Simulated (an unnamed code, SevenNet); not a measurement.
# GaS (P6₃/mmc, No. 194): properties by level of theory

```tsv
level (code)	lattice constant a (Å)	lattice parameter c (Å)
SevenNet-l3i5	3.632	17.144
PBE (unnamed code)	3.630	17.667
PBEsol (unnamed code)	3.569	16.015
```

Caveats: for a layered or molecular solid the relaxed cell lies over 5 % above the published volume, where the minimum can be shallow (PBE, SevenNet-l3i5); the cell comes from a level without a dispersion term, which matters for the spacing of layers, chains or molecules (PBE, PBEsol, and SevenNet-l3i5, which was trained on PBE and PBE+U data). The unnamed code's density-functional and Hartree–Fock values are scalar-relativistic unless marked +SOC, with PAW data made under PBE.

Computed values are for the static lattice.

The unnamed code is an electronic-structure program.
